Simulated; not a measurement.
# C3H5ClFN: ranking of conformers, by script

Wanted for C3H5ClFN: a ranking of conformers. SMILES: NC(Cl)=CCF.

All numbers are computed with the Python package of the program. Level of theory: MP2/6-31G*.

### 1 The structure

The script builds its own geometries from the SMILES NC(Cl)=CCF.

The script holds or builds the structure itself.

### 2 The script

Input file conformers_c3h5clfn.py:

```python
# -*- coding: utf-8 -*-
'''Rank force-field conformers of C3H5ClFN by single points.'''

import dft
from rdkit import Chem
from rdkit.Chem import AllChem

params = {
    'basis_set': '6-31G*',
    'level': 'MP2',
}

rd = Chem.AddHs(Chem.MolFromSmiles('NC(Cl)=CCF'))
ids = list(AllChem.EmbedMultipleConfs(rd, numConfs=20, randomSeed=889, pruneRmsThresh=0.4))
field = [energy for _, energy in AllChem.MMFFOptimizeMoleculeConfs(rd)]
distinct = {round(e, 2): i for i, e in zip(ids, field)}
chosen = sorted(distinct.items())[:3]
found = []
for force_field, index in chosen:
    geometry = dft.Crystal.molecule()
    for atom, xyz in zip(rd.GetAtoms(), rd.GetConformer(index).GetPositions()):
        geometry = geometry.atom(atom.GetSymbol(), xyz.round(5).tolist())
    calc = (
        geometry.calculation()
        .basis(gaussian=params['basis_set'])
        .correlation(params['level'])
        .scf(lower_state_search='off')
    )
    found.append(calc.run(threads=1, backend='cpu').report['free_energy_ev'])
print('conformer   MMFF (kcal/mol)   this level (eV)')
for (force_field, index), e in zip(chosen, found):
    print(f'{index:9d} {force_field - chosen[0][0]:17.2f} {(e - min(found)):17.3f}')
```

### 3 What the engine is handed

The package turns the script's settings into the engine's input (first run):

```yaml
crystal:
  periodic: [false, false, false]
  atoms:
    - { symbol: "N", position_ang: [1.65194, -0.34765, 0.19957] }
    - { symbol: C, position_ang: [0.76711, 0.68357, 0.29674] }
    - { symbol: Cl, position_ang: [1.55346, 2.12329, 0.82023] }
    - { symbol: C, position_ang: [-0.54644, 0.67358, 0.0565] }
    - { symbol: C, position_ang: [-1.34991, -0.51195, -0.35885] }
    - { symbol: F, position_ang: [-0.6586, -1.67792, -0.21666] }
    - { symbol: H, position_ang: [2.4043, -0.2674, 0.87667] }
    - { symbol: H, position_ang: [1.18999, -1.25767, 0.21481] }
    - { symbol: H, position_ang: [-1.10927, 1.59548, 0.17376] }
    - { symbol: H, position_ang: [-2.2467, -0.59113, 0.26241] }
    - { symbol: H, position_ang: [-1.65586, -0.4222, -1.40493] }
basis:
  gaussian:
    orbitals: "6-31G*"
correlation:
  method: mp2
scf:
  lower_state_search: "off"
```

### 4 Launch

The run is started by

```bash
> python conformers_c3h5clfn.py
```

The program printed:

```text
conformer   MMFF (kcal/mol)   this level (eV)
        5              0.00             0.000
        3              0.96             0.080
        2              1.41             0.097
```

It took 5 s on 1 thread of Arm Neoverse V1, shared host; peak memory 0.3 GiB.

### 5 What changed from run to run

The engine's inputs for the other runs:

Run 2, against run 1:

```diff
@@ -4,11 +4,11 @@
-    - { symbol: "N", position_ang: [1.65194, -0.34765, 0.19957] }
-    - { symbol: C, position_ang: [0.76711, 0.68357, 0.29674] }
-    - { symbol: Cl, position_ang: [1.55346, 2.12329, 0.82023] }
-    - { symbol: C, position_ang: [-0.54644, 0.67358, 0.0565] }
-    - { symbol: C, position_ang: [-1.34991, -0.51195, -0.35885] }
-    - { symbol: F, position_ang: [-0.6586, -1.67792, -0.21666] }
-    - { symbol: H, position_ang: [2.4043, -0.2674, 0.87667] }
-    - { symbol: H, position_ang: [1.18999, -1.25767, 0.21481] }
-    - { symbol: H, position_ang: [-1.10927, 1.59548, 0.17376] }
-    - { symbol: H, position_ang: [-2.2467, -0.59113, 0.26241] }
-    - { symbol: H, position_ang: [-1.65586, -0.4222, -1.40493] }
+    - { symbol: "N", position_ang: [-1.86958, -0.2396, 1.02837] }
+    - { symbol: C, position_ang: [-0.5939, 0.14007, 0.72312] }
+    - { symbol: Cl, position_ang: [-0.08795, 1.42228, 1.75049] }
+    - { symbol: C, position_ang: [0.17368, -0.3831, -0.23625] }
+    - { symbol: C, position_ang: [1.56073, 0.02192, -0.60348] }
+    - { symbol: F, position_ang: [1.65213, 0.14312, -1.95731] }
+    - { symbol: H, position_ang: [-2.36838, -0.64896, 0.24439] }
+    - { symbol: H, position_ang: [-2.38496, 0.51741, 1.47058] }
+    - { symbol: H, position_ang: [-0.22495, -1.19632, -0.83559] }
+    - { symbol: H, position_ang: [1.87259, 0.97481, -0.17061] }
+    - { symbol: H, position_ang: [2.27058, -0.75164, -0.29669] }
```

Run 3, against run 1:

```diff
@@ -4,11 +4,11 @@
-    - { symbol: "N", position_ang: [1.65194, -0.34765, 0.19957] }
-    - { symbol: C, position_ang: [0.76711, 0.68357, 0.29674] }
-    - { symbol: Cl, position_ang: [1.55346, 2.12329, 0.82023] }
-    - { symbol: C, position_ang: [-0.54644, 0.67358, 0.0565] }
-    - { symbol: C, position_ang: [-1.34991, -0.51195, -0.35885] }
-    - { symbol: F, position_ang: [-0.6586, -1.67792, -0.21666] }
-    - { symbol: H, position_ang: [2.4043, -0.2674, 0.87667] }
-    - { symbol: H, position_ang: [1.18999, -1.25767, 0.21481] }
-    - { symbol: H, position_ang: [-1.10927, 1.59548, 0.17376] }
-    - { symbol: H, position_ang: [-2.2467, -0.59113, 0.26241] }
-    - { symbol: H, position_ang: [-1.65586, -0.4222, -1.40493] }
+    - { symbol: "N", position_ang: [1.96446, -0.46828, -0.5705] }
+    - { symbol: C, position_ang: [0.77859, 0.16701, -0.34179] }
+    - { symbol: Cl, position_ang: [0.77432, 1.71676, -1.08716] }
+    - { symbol: C, position_ang: [-0.26638, -0.32907, 0.32567] }
+    - { symbol: C, position_ang: [-1.56552, 0.35306, 0.59111] }
+    - { symbol: F, position_ang: [-1.98898, 0.04792, 1.84963] }
+    - { symbol: H, position_ang: [1.90316, -1.48075, -0.53933] }
+    - { symbol: H, position_ang: [2.42451, -0.11834, -1.40669] }
+    - { symbol: H, position_ang: [-0.186, -1.32174, 0.75856] }
+    - { symbol: H, position_ang: [-2.32895, -0.00845, -0.10357] }
+    - { symbol: H, position_ang: [-1.5092, 1.44189, 0.52408] }
```

### 6 The engine's runs

One row for each of the 3 runs:

```
run  energy from run 1 (eV)  iterations in all  CPU time (s)
  1                  0.0000                 11           1.5
  2                  0.0799                 12           1.4
  3                  0.0972                 11           1.4
```

### 7 Results

| quantity | value |
| --- | --- |
| runs compared | 3 |
| lowest | run 1 |
| next above it by | 0.080 eV |

In words: The structures are force-field minima, not relaxed at this level. The SMILES has no stereo marks, so cis and trans isomers can stand among them. Of those tried, run 1 is lowest; run 2 lies 0.080 eV above it. The conformers keep their force-field geometries.
